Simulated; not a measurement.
# Redistribution: H2CO + C2H8N2 → CH3NO + C2H7N

Species: H2CO (formaldehyde) `C=O`, singlet; C2H8N2 (ethylenediamine) `NCCN`, singlet; CH3NO (formamide) `NC=O`, singlet; C2H7N (ethanamine) `CCN`, singlet. The partners trade H for NH2; both sit on C, so the bond types are kept.

Shapes, held fixed at every level: PBE0-D4/def2-TZVP. Flexible molecules stand in one conformer, not always the lowest. Programs: an electronic-structure code. The zero-point and thermal change to 298 K, harmonic and unscaled (PBE0-D4/def2-TZVP), is +1.6 kJ/mol.

```tsv
level	kind	ΔH(298 K) (kJ/mol)	less CCSD(T)/CBS estimate
HF/def2-TZVPP	Hartree–Fock	-118.3	-6.9
SPW92/def2-TZVPP	LDA	-140.5	-29.1
B3LYP-D4/def2-TZVPP	global hybrid	-123.9	-12.5
BHLYP-D4/def2-TZVPP	global hybrid	-121.9	-10.5
r2SCAN0-D4/def2-TZVPP	global hybrid	-130.4	-19.0
wB97M-V/def2-TZVPP	range-separated hybrid	-119.1	-7.7
CCSD(T)/CBS estimate	coupled cluster or CI	-111.4	0.0
```

The highest level, CCSD(T)/CBS estimate, gives ΔH(298 K) = -111.4 kJ/mol; the levels span -140.5 to -111.4. The column of differences is taken from that level and isn't an error. No measured value is set beside it here. The CBS estimate extrapolates MP2 from def2-TZVPP and def2-QZVPP and adds CCSD(T) − MP2 in the triple-zeta set, cores frozen.

Time and hardware: 22 of the runs behind this (inputs of 4 to 12 atoms) took 0.2 s to 1.8 min of wall time each (median 1.8 s), on 2 to 4 threads of AMD EPYC 9R45 or Arm Neoverse V1 (where recorded). Some hosts were shared, so the times are rough. The program was a development build.
